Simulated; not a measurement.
## Molecular dynamics of C$_{2}$HNO$_{2}$

input.yaml

```yaml
crystal:
  periodic: [false, false, false]
  atoms:
    - { symbol: "N", position_ang: [1.290515, -1.959361, 0.670388] }
    - { symbol: C, position_ang: [0.754389, -0.925406, 0.77524] }
    - { symbol: O, position_ang: [0.173605, 0.191276, 0.86767] }
    - { symbol: C, position_ang: [-0.759763, 0.939017, -0.791561] }
    - { symbol: O, position_ang: [-0.261771, 1.039975, -1.798432] }
    - { symbol: H, position_ang: [-1.154875, 0.6505, 0.230494] }
basis:
  gaussian: { orbitals: def2-SVP }
hamiltonian:
  xc: pbe0
  dispersion: d4
md:
  timestep: 0.5
  n_steps: 200
  ensemble: nve
  temperature: 300.0
  initial_velocities: maxwell_boltzmann
  seed: 6259
```

Command:

```bash
$ dft run input.yaml --threads 1 --pin off --max-ram 2048MiB --backend cpu --events-out ev --progress --plain --runs-dir out
```

It starts at the highest image of a converged band, a first-order saddle point between two minima.

Output, in part (step lines, the closing report, with atoms numbered from 0):

```
md step     0: t =     0.00 fs  T =   300.0 K  F+E_penalty+E_count = -7656.25779531 eV  E_kin = 0.155112 eV  conserved = -7656.10268331 eV  (28 SCF iters)
md step     1: t =     0.50 fs  T =   292.8 K  F+E_penalty+E_count = -7656.25399659 eV  E_kin = 0.151367 eV  conserved = -7656.10262963 eV  (36 SCF iters)
md step     2: t =     1.00 fs  T =   272.2 K  F+E_penalty+E_count = -7656.24322491 eV  E_kin = 0.140748 eV  conserved = -7656.10247736 eV  (36 SCF iters)
md step     3: t =     1.50 fs  T =   243.0 K  F+E_penalty+E_count = -7656.22789667 eV  E_kin = 0.125631 eV  conserved = -7656.10226549 eV  (36 SCF iters)
md step     4: t =     2.00 fs  T =   211.5 K  F+E_penalty+E_count = -7656.21138333 eV  E_kin = 0.109343 eV  conserved = -7656.10204001 eV  (36 SCF iters)
md step     5: t =     2.50 fs  T =   184.6 K  F+E_penalty+E_count = -7656.19727938 eV  E_kin = 0.095434 eV  conserved = -7656.10184523 eV  (36 SCF iters)
md step     6: t =     3.00 fs  T =   168.2 K  F+E_penalty+E_count = -7656.18869132 eV  E_kin = 0.086973 eV  conserved = -7656.10171787 eV  (28 SCF iters)
md step     7: t =     3.50 fs  T =   166.3 K  F+E_penalty+E_count = -7656.18764896 eV  E_kin = 0.085966 eV  conserved = -7656.10168269 eV  (28 SCF iters)
[... lines left out ...]
Total energy: -7656.91558483 eV, -281.3864576986 hartree
Atom 0 at     1.383627    -1.523248     0.392257 Å, force     1.804973    -1.966905    -0.879829 eV/Å
Atom 1 at     0.515198    -0.788327     0.494844 Å, force    -0.570841    -0.078025     2.517440 eV/Å
Atom 2 at    -0.303925     0.107353     0.908526 Å, force     0.063431     1.872752    -3.990555 eV/Å
Atom 3 at    -0.111955     0.928715    -0.479386 Å, force    -1.599274     2.120005    -0.038076 eV/Å
Atom 4 at    -0.246381     0.560021    -1.580852 Å, force    -0.000695    -1.658861     0.772971 eV/Å
Atom 5 at     0.017414     2.029589    -0.385199 Å, force     0.302407    -0.288965     1.618049 eV/Å
Dipole moment:    -0.337684     0.829169    -0.028421 e Å
```

The steps, from the saved trajectory:

```csv
time (fs),T (K),potential energy less start (eV),conserved less start (meV/atom)
0.0,300,0.000,0.00
3.0,168,0.069,0.16
6.0,318,-0.009,0.04
9.0,552,-0.129,0.19
12.0,1224,-0.478,0.00
15.0,1805,-0.779,-0.07
18.0,1958,-0.858,-0.10
21.0,1626,-0.685,0.10
24.0,1899,-0.825,0.22
27.0,3281,-1.543,-0.23
30.0,3560,-1.688,-0.37
33.0,2207,-0.985,0.12
36.0,1760,-0.755,0.05
39.0,2149,-0.957,-0.13
42.0,2275,-1.021,-0.04
45.0,2405,-1.089,-0.14
48.0,2076,-0.918,-0.02
51.0,1744,-0.746,0.03
54.0,1700,-0.724,0.03
57.0,1810,-0.781,-0.01
60.0,2019,-0.888,0.12
63.0,2967,-1.379,0.01
66.0,4121,-1.977,-0.30
69.0,3835,-1.829,-0.23
72.0,2534,-1.154,0.22
75.0,2225,-0.995,-0.02
78.0,2131,-0.947,-0.08
81.0,1691,-0.719,0.02
84.0,1518,-0.629,0.10
87.0,1930,-0.842,0.05
90.0,2764,-1.275,-0.09
93.0,2995,-1.395,-0.29
96.0,1943,-0.848,0.17
99.0,1623,-0.685,-0.07
```

The run went to its last step. The conserved energy stayed within 0.43 meV per atom of its start (net change -0.11 meV per atom), so the integration is sound. The system heated up, since it started high on the potential surface and ran downhill. A run of 0.1 ps of so small a system gives no equilibrium averages. The orbitals stay closed-shell, which can raise the energy where a bond breaks towards radicals; this wasn't checked here.

The step under study would form O3–H6 and break C4–H6. These pairs go: O3–H6 1.54 → 2.34 Å, C4–H6 1.13 → 1.11 Å. In the last frame they stand as before the step (other bonds may differ from the relaxed reactants and products). Also joined: O3–C4 2.05 → 1.62 Å. It ends as one piece, C2HNO2. Pairs count as bonded within 1.25 times the sum of covalent radii (0.12 Å more for H–H).

Last frame:

```xyz
6
Properties=species:S:1:pos:R:3
N 1.384 -1.523 0.392
C 0.515 -0.788 0.495
O -0.304 0.107 0.908
C -0.112 0.929 -0.479
O -0.246 0.560 -1.581
H 0.017 2.030 -0.385
```

Time of the run: 4.3 min on 1 CPU thread of a shared host.
